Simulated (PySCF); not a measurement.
The scaffold ethynyl-X carries different groups X. Isolated molecules, 0 K electronic values unless said otherwise. One relaxed conformer stands for each flexible species; it need not be the lowest. Strings in code marks are SMILES.

Delta-SCF ions had no search for a lower state. Excitations are Tamm–Dancoff values on a coarser integration grid. The basis has no diffuse functions, so Rydberg states are missing or too high.

A: X = ethynyl
B: X = methylthio
C: X = H
D: X = methoxy (`C#COC`)
E: X = cyclopropyl
F: X = carbamoyl (`C#CC(N)=O`)

Task: Put the candidates in order of S1 excitation (TDA), lowest first, for ωB97X-D3(BJ)/def2-TZVP // B3LYP-D3(BJ)/def2-TZVP in PySCF.

Result: B (4.78 eV), A (4.93 eV), F (5.16 eV), E (6.36 eV), D (6.46 eV), C (6.78 eV)
